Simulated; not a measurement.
Calculated with an electronic-structure code (gas phase, PBE0-D4/def2-TZVP geometries, no zero-point term in ΔE). CBS: MP2 limit from def2 TZ/QZ plus the TZ coupled-cluster correction, frozen cores. This one scheme is used for every species. Functionals use def2-TZVPP. B3LYP here is the variant with VWN-RPA as its local correlation; programs differ in this. Each species was taken in one conformer, which may not be the lowest.

`C#CCC` + `O=CO` → `C#CCOC=O` + CH₄  (substitution at a C–C bond)

| level | ΔE (kJ/mol) |
| --- | --- |
| PBE-D4 | 41.6 |
| B3LYP-D4 | 38.3 |
| CCSD/def2-TZVPP | 44.5 |
| HF/CBS(def2) | 45.1 |

Question: What does CCSD(T)/CBS give? (Best estimate.)

Answer: the program gave: +44.2 kJ/mol. The listed levels differ from it by -2.6, -5.9, 0.3, 0.9 kJ/mol.

Largest T1 diagnostic among the species: 0.016.

From PBE to PBE0 (25 % exact exchange), in def2-TZVPP and without D4, ΔE moves by +4.4 kJ/mol.

CCSD(T)/CBS has its own doubt, a few kJ/mol and more with outer-core shells, so smaller differences from it don't rank the levels.

Wall-clock times of runs on species here: PBE0-D4/def2-TZVP vibrational analysis (3 runs), 1.7 to 62 s each. They ran on 2 to 4 threads of AMD EPYC or Arm Neoverse V1 (where recorded). Some shared hosts; development build.
